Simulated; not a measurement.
## Nudged elastic band run: H8Si2

The input (input.yaml):

```yaml
crystal:
  periodic: [false, false, false]
  atoms:
    - { symbol: Si, position_ang: [0.442641, -0.078185, 0.147398] }
    - { symbol: Si, position_ang: [0.418953, -0.057475, 2.497085] }
    - { symbol: H, position_ang: [-0.951349, -0.400864, 3.003756] }
    - { symbol: H, position_ang: [1.397697, -1.064368, 3.027502] }
    - { symbol: H, position_ang: [0.79703, 1.301938, 3.007644] }
    - { symbol: H, position_ang: [1.832141, 0.195285, -0.347492] }
    - { symbol: H, position_ang: [-0.478274, 0.974067, -0.393742] }
    - { symbol: H, position_ang: [0.001924, -1.417326, -0.364014] }
    - { symbol: H, position_ang: [-3.281322, 0.447667, 0.544708] }
    - { symbol: H, position_ang: [-3.312241, 0.099261, 1.220556] }
basis:
  gaussian: { orbitals: cc-pVDZ }
hamiltonian:
  xc: pbe0
neb:
  order_check: false
  images: 7
  f_tol: 0.03
  max_iterations: 60
  final_atoms:
    - { symbol: Si, position_ang: [-0.42438287, 0.18386583, -0.92140536] }
    - { symbol: Si, position_ang: [-0.20179555, -0.18416808, 3.39049766] }
    - { symbol: H, position_ang: [-0.6555992, -0.5797192, 4.76170161] }
    - { symbol: H, position_ang: [0.82501484, -1.15781414, 2.90196774] }
    - { symbol: H, position_ang: [0.39146151, 1.1895199, 3.43468184] }
    - { symbol: H, position_ang: [0.53377423, 0.85590485, 0.0147375] }
    - { symbol: H, position_ang: [-0.03788623, 0.4929038, -2.33635611] }
    - { symbol: H, position_ang: [-0.37747932, -1.2963869, -0.70089521] }
    - { symbol: H, position_ang: [-1.81136228, 0.68595807, -0.66033196] }
    - { symbol: H, position_ang: [-1.37454514, -0.19006413, 2.4588033] }
  initial_path:
    images:
      - { positions_ang: [[0.442641, -0.078185, 0.147398], [0.418953, -0.057475, 2.497085], [-0.951349, -0.400864, 3.003756], [1.397697, -1.064368, 3.027502], [0.79703, 1.301938, 3.007644], [1.832141, 0.195285, -0.347492], [-0.478274, 0.974067, -0.393742], [0.001924, -1.417326, -0.364014], [-3.281322, 0.447667, 0.544708], [-3.312241, 0.099261, 1.220556]] }
      - { positions_ang: [[0.3316319, -0.05797392, 0.11046091], [0.31459178, -0.04416449, 2.51522344], [-1.04190772, -0.40302444, 3.01717693], [1.30070016, -1.03400914, 3.03397259], [0.67528512, 1.310408, 3.02080451], [1.71781861, 0.14673935, -0.38264686], [-0.53049639, 1.02974659, -0.4159503], [-0.17158749, -1.35949473, -0.39525046], [-2.87873242, 0.3369106, 0.54766689], [-2.85010355, 0.07486218, 1.29194335]] }
      - { positions_ang: [[0.2206228, -0.03776283, 0.07352382], [0.21023055, -0.03085399, 2.53336188], [-1.13246643, -0.40518488, 3.03059785], [1.20370332, -1.00365028, 3.04044317], [0.55354025, 1.318878, 3.03396503], [1.60349622, 0.09819371, -0.41780172], [-0.58271878, 1.08542617, -0.43815859], [-0.34509898, -1.30166347, -0.42648693], [-2.47614285, 0.2261542, 0.55062577], [-2.38796611, 0.05046337, 1.36333071]] }
      - { positions_ang: [[0.1096137, -0.01755175, 0.03658673], [0.10586933, -0.01754348, 2.55150032], [-1.22302515, -0.40734532, 3.04401878], [1.10670648, -0.97329141, 3.04691376], [0.43179537, 1.327348, 3.04712554], [1.48917384, 0.04964806, -0.45295658], [-0.63494117, 1.14110576, -0.46036689], [-0.51861048, -1.2438322, -0.45772339], [-2.07355327, 0.1153978, 0.55358466], [-1.92582866, 0.02606455, 1.43471806]] }
      - { positions_ang: [[-0.0013954, 0.00265934, -0.00035035], [0.00150811, -0.00423298, 2.56963876], [-1.31358386, -0.40950576, 3.05743971], [1.00970965, -0.94293255, 3.05338434], [0.3100505, 1.335818, 3.06028605], [1.37485145, 0.00110242, -0.48811144], [-0.68716356, 1.19678535, -0.48257519], [-0.69212197, -1.18600094, -0.48895985], [-1.67096369, 0.0046414, 0.55654355], [-1.46369122, 0.00166573, 1.50610542]] }
      - { positions_ang: [[-0.10714227, 0.04796096, -0.23061411], [-0.04931781, -0.04921675, 2.77485349], [-1.1490877, -0.45205912, 3.48350518], [0.96353594, -0.99665295, 3.01553019], [0.33040325, 1.29924348, 3.153885], [1.16458214, 0.21480302, -0.3623992], [-0.52484422, 1.02081496, -0.94602042], [-0.61346131, -1.21359743, -0.54194369], [-1.70606334, 0.17497056, 0.25232467], [-1.4414047, -0.04626673, 1.74427989]] }
      - { positions_ang: [[-0.21288913, 0.09326258, -0.46087786], [-0.10014372, -0.09420053, 2.98006821], [-0.98459153, -0.49461248, 3.90957066], [0.91736224, -1.05037334, 2.97767604], [0.350756, 1.26266895, 3.24748395], [0.95431284, 0.42850363, -0.23668697], [-0.36252489, 0.84484457, -1.40946565], [-0.53480065, -1.24119392, -0.59492753], [-1.74116299, 0.34529973, -0.05189421], [-1.41911818, -0.0941992, 1.98245436]] }
      - { positions_ang: [[-0.318636, 0.13856421, -0.69114161], [-0.15096964, -0.13918431, 3.18528293], [-0.82009536, -0.53716584, 4.33563613], [0.87118854, -1.10409374, 2.93982189], [0.37110876, 1.22609443, 3.34108289], [0.74404354, 0.64220424, -0.11097473], [-0.20020556, 0.66887419, -1.87291088], [-0.45613998, -1.26879041, -0.64791137], [-1.77626263, 0.5156289, -0.35611308], [-1.39683166, -0.14213166, 2.22062883]] }
      - { positions_ang: [[-0.42438287, 0.18386583, -0.92140536], [-0.20179555, -0.18416808, 3.39049766], [-0.6555992, -0.5797192, 4.76170161], [0.82501484, -1.15781414, 2.90196774], [0.39146151, 1.1895199, 3.43468184], [0.53377423, 0.85590485, 0.0147375], [-0.03788623, 0.4929038, -2.33635611], [-0.37747932, -1.2963869, -0.70089521], [-1.81136228, 0.68595807, -0.66033196], [-1.37454514, -0.19006413, 2.4588033]] }
```

Launched with:

```bash
$ dft run input.yaml --threads 1 --pin off --max-ram 2048MiB --backend cpu --events-out ev --progress --plain --runs-dir out
```

Output, in part (warnings, iteration lines, the closing report on the highest movable image, with atoms numbered from 0):

```
NEB end point (image 0): max|allowed force component| = 2.526e-2 eV/Å (the criterion of neb.relax_end_points is 1.000e-2)
NEB end point (image 8): max|allowed force component| = 2.853e-2 eV/Å (the criterion of neb.relax_end_points is 1.000e-2)
NEB iter   1: max|band force component| = 8.265e0 eV/Å  barrier→ = 6.2991 eV  barrier← = 6.4645 eV  Δτ_max = 0.2000 Å  (180 SCF iters)
NEB iter   2: max|band force component| = 3.696e0 eV/Å  barrier→ = 3.6556 eV  barrier← = 3.8210 eV  Δτ_max = 0.2000 Å  (155 SCF iters)
NEB iter   3: max|band force component| = 1.303e0 eV/Å  barrier→ = 2.5210 eV  barrier← = 2.6865 eV  Δτ_max = 0.1973 Å  (147 SCF iters)
NEB iter   4: max|band force component| = 5.943e-1 eV/Å  barrier→ = 2.8189 eV  barrier← = 2.9843 eV  Δτ_max = 0.2000 Å  (143 SCF iters)
NEB iter   5: max|band force component| = 9.000e-1 eV/Å  barrier→ = 3.4177 eV  barrier← = 3.5831 eV  Δτ_max = 0.0986 Å  (146 SCF iters)
NEB iter   6: max|band force component| = 1.259e0 eV/Å  barrier→ = 3.5590 eV  barrier← = 3.7245 eV  Δτ_max = 0.0506 Å  (145 SCF iters)
NEB iter   7: max|band force component| = 1.232e0 eV/Å  barrier→ = 3.4390 eV  barrier← = 3.6044 eV  Δτ_max = 0.1000 Å  (140 SCF iters)
NEB iter   8: max|band force component| = 1.391e0 eV/Å  barrier→ = 3.2008 eV  barrier← = 3.3662 eV  Δτ_max = 0.1856 Å  (139 SCF iters)
NEB iter   9: max|band force component| = 1.791e0 eV/Å  barrier→ = 2.8428 eV  barrier← = 3.0083 eV  Δτ_max = 0.2000 Å  (141 SCF iters)
NEB iter  10: max|band force component| = 2.675e0 eV/Å  barrier→ = 2.0996 eV  barrier← = 2.2651 eV  Δτ_max = 0.0991 Å  (145 SCF iters)
NEB iter  11: max|band force component| = 1.492e0 eV/Å  barrier→ = 2.0331 eV  barrier← = 2.1986 eV  Δτ_max = 0.1003 Å  (133 SCF iters)
NEB iter  12: max|band force component| = 1.736e0 eV/Å  barrier→ = 1.8981 eV  barrier← = 2.0635 eV  CI = image 3  Δτ_max = 0.2000 Å  (136 SCF iters)
NEB iter  13: max|band force component| = 1.856e0 eV/Å  barrier→ = 2.2309 eV  barrier← = 2.3964 eV  CI = image 3  Δτ_max = 0.1999 Å  (134 SCF iters)
NEB iter  14: max|band force component| = 1.814e0 eV/Å  barrier→ = 2.9440 eV  barrier← = 3.1094 eV  CI = image 3  Δτ_max = 0.2000 Å  (141 SCF iters)
NEB iter  15: max|band force component| = 2.285e0 eV/Å  barrier→ = 3.3045 eV  barrier← = 3.4700 eV  CI = image 3  Δτ_max = 0.1005 Å  (145 SCF iters)
NEB iter  16: max|band force component| = 1.119e0 eV/Å  barrier→ = 3.1535 eV  barrier← = 3.3190 eV  CI = image 3  Δτ_max = 0.1981 Å  (137 SCF iters)
NEB iter  17: max|band force component| = 2.350e-1 eV/Å  barrier→ = 3.0243 eV  barrier← = 3.1897 eV  CI = image 3  Δτ_max = 0.1498 Å  (143 SCF iters)
NEB iter  18: max|band force component| = 2.562e-1 eV/Å  barrier→ = 3.0227 eV  barrier← = 3.1881 eV  CI = image 3  Δτ_max = 0.0767 Å  (136 SCF iters)
NEB iter  19: max|band force component| = 2.264e-1 eV/Å  barrier→ = 3.0065 eV  barrier← = 3.1720 eV  CI = image 3  Δτ_max = 0.0696 Å  (135 SCF iters)
NEB iter  20: max|band force component| = 1.087e-1 eV/Å  barrier→ = 3.0031 eV  barrier← = 3.1686 eV  CI = image 3  Δτ_max = 0.0390 Å  (136 SCF iters)
NEB iter  21: max|band force component| = 7.136e-2 eV/Å  barrier→ = 3.0016 eV  barrier← = 3.1670 eV  CI = image 3  Δτ_max = 0.0358 Å  (126 SCF iters)
NEB iter  22: max|band force component| = 3.498e-2 eV/Å  barrier→ = 3.0010 eV  barrier← = 3.1665 eV  CI = image 3  Δτ_max = 0.0307 Å  (133 SCF iters)
NEB iter  23: max|band force component| = 3.507e-2 eV/Å  barrier→ = 3.0008 eV  barrier← = 3.1662 eV  CI = image 3  Δτ_max = 0.0154 Å  (128 SCF iters)
NEB iter  24: max|band force component| = 3.535e-2 eV/Å  barrier→ = 3.0006 eV  barrier← = 3.1661 eV  CI = image 3  Δτ_max = 0.0077 Å  (119 SCF iters)
NEB iter  25: max|band force component| = 2.988e-2 eV/Å  barrier→ = 3.0005 eV  barrier← = 3.1660 eV  CI = image 3  Δτ_max = 0.0000 Å  (258 SCF iters)
Total energy: -15874.24393658 eV, -583.3677047203 hartree
Atom 0 at    -0.313834     0.052128    -0.009688 Å, force     0.002447     0.007251    -0.015995 eV/Å
Atom 1 at    -0.075922    -0.037275     2.655921 Å, force     0.005851     0.003917     0.006140 eV/Å
Atom 2 at    -1.082910    -0.227175     3.760112 Å, force    -0.001790     0.000420     0.001427 eV/Å
Atom 3 at     0.911086    -1.164440     2.672388 Å, force    -0.001855     0.001650     0.001686 eV/Å
Atom 4 at     0.633490     1.269388     2.842277 Å, force    -0.002272    -0.002618    -0.000737 eV/Å
Atom 5 at     1.189021     0.235843     0.285976 Å, force     0.002007    -0.003379    -0.001895 eV/Å
Atom 6 at    -0.633221     1.287642    -0.804336 Å, force    -0.000666    -0.000181     0.007949 eV/Å
Atom 7 at    -0.392382    -1.311698    -0.622547 Å, force     0.001677    -0.006555    -0.005893 eV/Å
Atom 8 at    -2.014854    -0.065437     0.308865 Å, force     0.003059    -0.001462     0.002158 eV/Å
Atom 9 at    -1.353273    -0.038976     1.254434 Å, force    -0.008458     0.000957     0.005159 eV/Å
Dipole moment:    -0.049433    -0.005620     0.025458 e Å
```

It converged. Neighbouring images differ by up to 2.5 eV, so the band resolves the path poorly. A vibrational analysis at the climbing image gives one clearly imaginary mode, 1661i cm⁻¹: a first-order saddle point. The orbitals stay closed-shell, which can raise the energy where a bond breaks towards radicals; this wasn't checked here.

Final band (atoms are numbered from 1 in the order of the input):

| image | path coordinate (Å) | energy (kJ/mol) | Si1–Si2 (Å) | H9–H10 (Å) | Si1–H9 (Å) |
| --- | --- | --- | --- | --- | --- |
| 0 | 0.00 | 0.0 | 2.35 | 0.76 | 3.78 |
| 1 | 1.13 | 1.5 | 2.35 | 0.76 | 3.21 |
| 2 | 2.25 | 45.8 | 2.38 | 0.77 | 2.47 |
| 3 | 3.38 | 289.5 | 2.68 | 1.15 | 1.73 |
| 4 | 4.22 | 102.6 | 3.12 | 1.65 | 1.52 |
| 5 | 5.07 | 9.7 | 3.57 | 1.97 | 1.49 |
| 6 | 5.91 | -12.9 | 4.02 | 2.54 | 1.50 |
| 7 | 6.75 | -15.7 | 4.31 | 3.11 | 1.50 |
| 8 | 7.60 | -16.0 | 4.33 | 3.27 | 1.50 |

Run time: 7 min on 1 thread of Arm Neoverse V1, on a shared host, peak memory 0.17 GiB.
